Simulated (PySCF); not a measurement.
Species: ethynylcyclobutane, C6H8.
Bonds: C1–C2 (triple), C2–C3, C3–C4, C4–C5, C5–C6, C3–C6. Hydrogens: H7 on C1; H8 on C3; H9, H10 on C4; H11, H12 on C5; H13, H14 on C6.

Method used: PBE0-D3(BJ)/def2-SVP geometry optimisation, gas phase in PySCF 2.14.0.

(1) List the bond lengths, angles and torsions at this level.

Results:

(1) 
```json
{"bond": "C1≡C2", "length (Å)": "1.212", "order": "triple"}
{"bond": "C2–C3", "length (Å)": "1.450", "order": "single"}
{"bond": "C3–C4, C3–C6", "length (Å)": "1.551", "order": "single"}
{"bond": "C4–C5, C5–C6", "length (Å)": "1.540", "order": "single"}
{"bond": "C1–H7", "length (Å)": "1.074", "order": "single"}
{"bond": "C3–H8", "length (Å)": "1.103", "order": "single"}
{"bond": "C4–H9, C6–H13", "length (Å)": "1.100", "order": "single"}
{"bond": "C4–H10, C6–H14", "length (Å)": "1.100", "order": "single"}
{"bond": "C5–H11", "length (Å)": "1.100", "order": "single"}
{"bond": "C5–H12", "length (Å)": "1.101", "order": "single"}
```

Bonds in one row agree within 0.01 Å and their mean is given. Orders are formal, as drawn. A selection of angles:
```json
{"angle": "C2–C1–H7", "degrees": "179.5"}
{"angle": "C1–C2–C3", "degrees": "179.0"}
{"angle": "C2–C3–C4", "degrees": "119.6"}
{"angle": "C2–C3–H8", "degrees": "109.2"}
{"angle": "C4–C3–C6", "degrees": "87.8"}
{"angle": "C4–C3–H8", "degrees": "109.4"}
{"angle": "C3–C4–C5", "degrees": "88.4"}
{"angle": "C3–C4–H9", "degrees": "117.1"}
{"angle": "C3–C4–H10", "degrees": "110.5"}
{"angle": "C5–C4–H9", "degrees": "118.8"}
{"angle": "C5–C4–H10", "degrees": "111.8"}
{"angle": "H9–C4–H10", "degrees": "108.9"}
{"angle": "C4–C5–C6", "degrees": "88.6"}
{"angle": "C4–C5–H11", "degrees": "117.6"}
{"angle": "C4–C5–H12", "degrees": "111.8"}
{"angle": "H11–C5–H12", "degrees": "108.4"}
```

Torsions: C2–C3–C4–C5 -143° (anticlinal); C3–C4–C5–C6 19° (synperiplanar); C4–C5–C6–C3 -19° (synperiplanar); C2–C3–C6–C5 143° (anticlinal).

The 4-membered ring C3–C4–C5–C6 has internal angles of 87.8° to 88.6°; it is puckered, 0.13 Å rms from its mean plane, widest ring torsion 19°. The 6 C–C bonds span 1.212 Å (C1≡C2, drawn triple) to 1.551 Å (C3–C6, drawn single), a spread of 0.339 Å.

Point group: Cs (every atom within 0.08 Å of its image). Stationary, but not proved a minimum. The numbers are those of one conformer.

Timing: the PBE0-D3(BJ)/def2-SVP geometry optimisation behind this (14 atoms in its input) took 46 s of wall time on one thread (processor not recorded).
